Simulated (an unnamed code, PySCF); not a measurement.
System: C3H4, net charge 0, triplet state. SMILES of the parent species: C=C=C
Geometry: optimised at B3LYP-D3(BJ)/def2-TZVP (unnamed code).

Dipole moments at this geometry, in debye (magnitudes).

```tsv
level	program	dipole (D)
SVWN5/def2-TZVPD	unnamed code	0.69
BLYP/def2-TZVPD	unnamed code	0.61
revPBE/def2-TZVPD	unnamed code	0.62
BP86/def2-TZVPD	PySCF	0.64
PBE0/def2-TZVPD	unnamed code	0.64
r2SCAN0/def2-TZVPD	unnamed code	(withheld)
PW6B95/def2-TZVPD	PySCF	0.63
M06-2X/def2-TZVPD	PySCF	0.65
HSE06/def2-TZVPD	unnamed code	0.64
CAM-B3LYP/def2-TZVPD	unnamed code	0.65
LC-wPBE/def2-TZVPD	unnamed code	0.68
wB97M-V/def2-TZVPD	unnamed code	0.66
CCSD(T)/aug-cc-pVDZ	unnamed code	(withheld)
```

Q: Some entries are withheld; supply them.

A: 
- r2SCAN0/def2-TZVPD, dipole (D): 0.62
- CCSD(T)/aug-cc-pVDZ, dipole (D): 0.62
